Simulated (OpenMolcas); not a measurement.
# H2S (hydrogen sulfide), step by step

Aim: a series of 9 runs (HF/pcseg-0, CASSCF(8,6)/pcseg-0, CASPT2(8,6)/pcseg-0, CASPT2[IPEA 0](8,6)/pcseg-0, SC-NEVPT2(8,6)/pcseg-0, PC-NEVPT2(8,6)/pcseg-0, MC-PDFT[tPBE](8,6)/pcseg-0, MRCI(8,6)/pcseg-0, and more) of H2S (hydrogen sulfide). 

The calculation is run with OpenMolcas 26.06.

## Step 1: The system as given

H2S: 3 atoms, total charge 0, spin state singlet. As SMILES, `S`. The S1–H2 distance was set to 2.347 Å, away from the relaxed value. At this shape a bond of the SMILES string is far longer than usual.

Bond lengths: S1–H3 1.341 Å. A long bond or contact: S1–H2 2.347 Å.

## Step 2: The energy at HF/pcseg-0 (run 1)

The input, step1.inp:

```
>>> EXPORT MOLCAS_PRINT=2

&GATEWAY
  BasLib
  $CurrDir
  Coord
  3
  bohr
  S      1.49988885    -2.34203018     0.57641749
  H      0.18500419     1.88537975     0.30689152
  H     -0.55783392    -3.16689564    -0.65228244
  Basis
  pcseg-0
  Group
  NoSym

&SEWARD

&SCF
  PrOrbitals
  1 1
```

The basis set pcseg-0 is read from a file made from the Basis Set Exchange's data (not shown).

The run is started by

```sh
$ export MOLCAS_MEM=1860
$ pymolcas step1.inp > step1.log
```

What it wrote (excerpt; [...] marks lines left out):

```text
--- Start Module: gateway ---
[...]
--- Stop Module: gateway /rc=_RC_ALL_IS_WELL_ ---
--- Start Module: seward ---
[...]
      Basis functions           17
--- Stop Module: seward /rc=_RC_ALL_IS_WELL_ ---
[...]
--- Start Module: scf ---
[...]
       Convergence after  10 Iterations
[...]
::    Total SCF energy                               -398.0301537413
[...]
      Total spin, S                                     0.0000000000
[...]
      Total electronic charge=   18.000000
      Total            charge=   -0.000000
[...]
      Dipole Moment (debye):
      Origin of the operator (angstrom)=    0.7408   -1.1860    0.2815
                   X= -1.4735E+00               Y=  7.2473E-02               Z= -8.0791E-01           Total=  1.6820E+00
      Quadrupole Moment (debye*angstrom):
[...]
--- Stop Module: scf /rc=_RC_ALL_IS_WELL_ ---
[...]
```

Wall time 2.7 s (1 thread of Intel Xeon Platinum 8175M at 2.50GHz (Skylake/Cascade Lake), shared host); peak memory 0.37 GiB.

## Step 3: The energy at CASSCF(8,6)/pcseg-0 (run 2)

The input, step2.inp:

```
&gateway
baslib=$CurrDir
coord
3
bohr
S      1.49988885    -2.34203018     0.57641749
H      0.18500419     1.88537975     0.30689152
H     -0.55783392    -3.16689564    -0.65228244
basis=pcseg-0
group=NoSym
&seward
&rasscf
fileorb=$CurrDir/step1.ScfOrb
spin=1
nactel=8 0 0
inactive=5
ras2=6
orblisting=Nothing
orbappear=Compact
```

The basis set pcseg-0 is read from a file made from the Basis Set Exchange's data (not shown).

The run is started by

```sh
$ export MOLCAS_MEM=1860
$ pymolcas step2.inp > step2.log
```

What it wrote (excerpt; [...] marks lines left out):

```text
--- Start Module: gateway ---
[...]
--- Stop Module: gateway /rc=_RC_ALL_IS_WELL_ ---
--- Start Module: seward ---
[...]
      Basis functions           17
--- Stop Module: seward /rc=_RC_ALL_IS_WELL_ ---
[...]
--- Start Module: rasscf ---
[...]
      Number of active orbitals                  6
[...]
      Spin quantum number                      0.0
[...]
      Active orbitals                            6
[...]
      Number of CSFs                           105
[...]
      Number of root(s) required                 1
[...]
      Convergence after 10 iterations
[...]
      printout of CI-coefficients larger than  0.05 for root  1
      energy=    -398.118478
      conf/sym  111111     Coeff  Weight
             1  222200  -0.91053 0.82906
            31  220220   0.39307 0.15450
            52  202202   0.10746 0.01155
      Natural orbitals and occupation numbers for root  1
      sym 1:   1.998064   1.971254   1.684780   1.999358   0.316313   0.030231
      ************************************************************************************************************************
      *                                                    Final results                                                     *
[...]
::    RASSCF root number  1 Total energy:   -398.11847830
[...]
      Total electronic charge=   18.000000
      Total            charge=   -0.000000
[...]
      Dipole Moment (debye):
      Origin of the operator (angstrom)=    0.7408   -1.1860    0.2815
                   X= -1.2638E+00               Y= -3.0062E-01               Z= -7.3232E-01           Total=  1.4913E+00
      Quadrupole Moment (debye*angstrom):
[...]
--- Stop Module: rasscf /rc=_RC_ALL_IS_WELL_ ---
[...]
```

It took 3.3 s on 1 thread of Intel Xeon Platinum 8175M at 2.50GHz (Skylake/Cascade Lake), shared host; peak memory 0.37 GiB.

Runs 3 to 4 aren't shown in full; the table further down has their settings and results.

## Step 4: The energy at SC-NEVPT2(8,6)/pcseg-0 (run 5)

The input, step5.inp:

```
* H2S NEVPT2

&gateway
 baslib=$CurrDir
 coord
 3
 bohr
 S      1.49988885    -2.34203018     0.57641749
 H      0.18500419     1.88537975     0.30689152
 H     -0.55783392    -3.16689564    -0.65228244
 basis=pcseg-0
 group=NoSym

&seward

&rasscf
 fileorb=$CurrDir/step2.RasOrb
 spin=1
 nactel=8 0 0
 inactive=5
 ras2=6
 orblisting=Nothing
 orbappear=Compact

&caspt2
 sc-nevpt2
 frozen=5
```

The basis set pcseg-0 is read from a file made from the Basis Set Exchange's data (not shown).

The run is started by

```sh
$ export MOLCAS_MEM=1860
$ pymolcas step5.inp > step5.log
```

What it wrote (excerpt; [...] marks lines left out):

```text
--- Start Module: gateway ---
[...]
--- Stop Module: gateway /rc=_RC_ALL_IS_WELL_ ---
[...]
      Basis functions           17
[...]
--- Start Module: rasscf ---
[...]
      Number of active orbitals                  6
[...]
      Spin quantum number                      0.0
[...]
      Active orbitals                            6
[...]
      Number of CSFs                           105
[...]
      Number of root(s) required                 1
[...]
      Convergence after  4 iterations
[...]
      printout of CI-coefficients larger than  0.05 for root  1
      energy=    -398.118478
      conf/sym  111111     Coeff  Weight
             1  222200  -0.91053 0.82906
            31  220220   0.39307 0.15450
            52  202202   0.10746 0.01155
      Natural orbitals and occupation numbers for root  1
      sym 1:   1.998064   1.971254   1.684780   1.999358   0.316313   0.030231
      ************************************************************************************************************************
      *                                                    Final results                                                     *
[...]
::    RASSCF root number  1 Total energy:   -398.11847830
[...]
      Total electronic charge=   18.000000
      Total            charge=   -0.000000
[...]
      Dipole Moment (debye):
      Origin of the operator (angstrom)=    0.7408   -1.1860    0.2815
                   X= -1.2639E+00               Y= -3.0062E-01               Z= -7.3232E-01           Total=  1.4913E+00
      Quadrupole Moment (debye*angstrom):
[...]
--- Stop Module: rasscf /rc=_RC_ALL_IS_WELL_ ---
--- Start Module: caspt2 ---
[...]
 ###    WARNING: User changed nr of frozen orbitals.                         ###
 ###############################################################################
[...]
      E2 (Variational):          -0.0255025700
[...]
      E2 (Variational):          -0.0251158875
      Total energy:            -398.1435941854
[...]
      Reference weight:           0.99155
[...]
::    SC-NEVPT2 Root  1     Total energy:   -398.14359419
[...]
--- Stop Module: caspt2 /rc=_RC_ALL_IS_WELL_ ---
[...]
```

Wall time 3.3 s (1 thread of Intel Xeon Platinum 8175M at 2.50GHz (Skylake/Cascade Lake), shared host); peak memory 0.37 GiB.

Runs 6 to 8 aren't shown in full; the table further down has their settings and results.

## Step 5: A single-point energy at MRACPF(8,6)/pcseg-0 (run 9)

The input, step9.input:

```
* H2S MR-ACPF

&GATEWAY
 BasLib = $CurrDir
 Coord
 3
 bohr
 S      1.49988885    -2.34203018     0.57641749
 H      0.18500419     1.88537975     0.30689152
 H     -0.55783392    -3.16689564    -0.65228244
 Basis = pcseg-0
 Group = NoSym

&SEWARD

&RASSCF
 FileOrb = $CurrDir/step2.RasOrb
 Spin = 1
 Nactel = 8 0 0
 Inactive = 5
 Ras2 = 6
 OrbListing = Nothing
 OrbAppear = Compact

&MOTRA
 LumOrb
 Frozen = 5

&GUGA
 Electrons = 8
 Spin = 1
 Inactive = 0
 Active = 6
 CIAll = 1

&MRCI
 ACPF
```

The basis set pcseg-0 is read from a file made from the Basis Set Exchange's data (not shown).

The run is started by

```sh
$ export MOLCAS_MEM=1860
$ pymolcas step9.input > step9.log
```

What it wrote (excerpt; [...] marks lines left out):

```text
--- Start Module: gateway ---
[...]
--- Stop Module: gateway /rc=_RC_ALL_IS_WELL_ ---
[...]
      Basis functions           17
[...]
      Number of active orbitals                  6
[...]
      Spin quantum number                      0.0
[...]
      Active orbitals                            6
[...]
      Number of CSFs                           105
[...]
      Number of root(s) required                 1
[...]
      Convergence after  4 iterations
[...]
      printout of CI-coefficients larger than  0.05 for root  1
      energy=    -398.118478
      conf/sym  111111     Coeff  Weight
             1  222200  -0.91053 0.82906
            31  220220   0.39307 0.15450
            52  202202   0.10746 0.01155
      Natural orbitals and occupation numbers for root  1
      sym 1:   1.998064   1.971254   1.684780   1.999358   0.316313   0.030231
      ************************************************************************************************************************
      *                                                    Final results                                                     *
[...]
::    RASSCF root number  1 Total energy:   -398.11847830
[...]
      Dipole Moment (debye):
      Origin of the operator (angstrom)=    0.7408   -1.1860    0.2815
                   X= -1.2639E+00               Y= -3.0062E-01               Z= -7.3232E-01           Total=  1.4913E+00
      Quadrupole Moment (debye*angstrom):
[...]
      *** WARNING: Default frozen orbitals is overwritten by user input.
      *** Default values:   5
[...]
--- Start Module: guga ---
[...]
--- Stop Module: guga /rc=_RC_ALL_IS_WELL_ ---
--- Start Module: mrci ---
[...]
       USE THE DEFAULT ACPF G-VALUE GFAC=  0.25000000000000000
[...]
    MR ACPF CALCULATION.
[...]
            REFERENCE CI ENERGY:  -398.11847830
[...]
        ACPF CORRELATION ENERGY:    -0.03309043
                    ACPF ENERGY:  -398.15156873
[...]
      Total electronic charge=   18.000000
      Total            charge=   -0.000000
[...]
  ACPF State   1     Total energy:   -398.15156873
[...]
--- Stop Module: mrci /rc=_RC_ALL_IS_WELL_ ---
[...]
```

Wall time 3.6 s (1 thread of Intel Xeon Platinum 8175M at 2.50GHz (Skylake/Cascade Lake), shared host); peak memory 0.37 GiB.

## Step 6: Overview of the runs

```csv
run,level,active rule,inactive,energy (Eh),dipole moment (D) of the reference,wall time
1,HF/pcseg-0,–,–,-398.030154,1.68,2.7 s
2,"CASSCF(8,6)/pcseg-0",full valence,5,-398.118478,1.49,3.3 s
3,"CASPT2(8,6)/pcseg-0",full valence,5,-398.146422,1.49,3 s
4,"CASPT2[IPEA 0](8,6)/pcseg-0",full valence,5,-398.146828,1.49,3 s
5,"SC-NEVPT2(8,6)/pcseg-0",full valence,5,-398.143594,1.49,3.3 s
6,"PC-NEVPT2(8,6)/pcseg-0",full valence,5,-398.143981,1.49,3.3 s
7,"MC-PDFT[tPBE](8,6)/pcseg-0",full valence,5,-398.614554,1.49,3.3 s
8,"MRCI(8,6)/pcseg-0",full valence,5,-398.151206,1.49,3.6 s
9,"MRACPF(8,6)/pcseg-0",full valence,5,-398.151569,1.49,3.6 s
```

## Step 7: Outcome

| quantity | value |
| --- | --- |
| run 9, MRACPF(8,6)/pcseg-0: total energy | -398.15157 Eh |
| run 9, MRACPF(8,6)/pcseg-0: dipole moment (CASSCF density) | 1.49 D |

In words: Below the HF energy at the same shape and in the same basis (pcseg-0): CASSCF(8,6) -88.3 mEh; CASPT2(8,6) -116.3 mEh; CASPT2[IPEA 0](8,6) -116.7 mEh; SC-NEVPT2(8,6) -113.4 mEh; PC-NEVPT2(8,6) -113.8 mEh; MRCI(8,6) -121.1 mEh. Active-space methods hold only the correlation inside their space unless a perturbation or CI step follows. In run 1 a closed-shell determinant meets a far-stretched bond, which it describes badly. All runs together took 29 s, the longest 3.6 s.
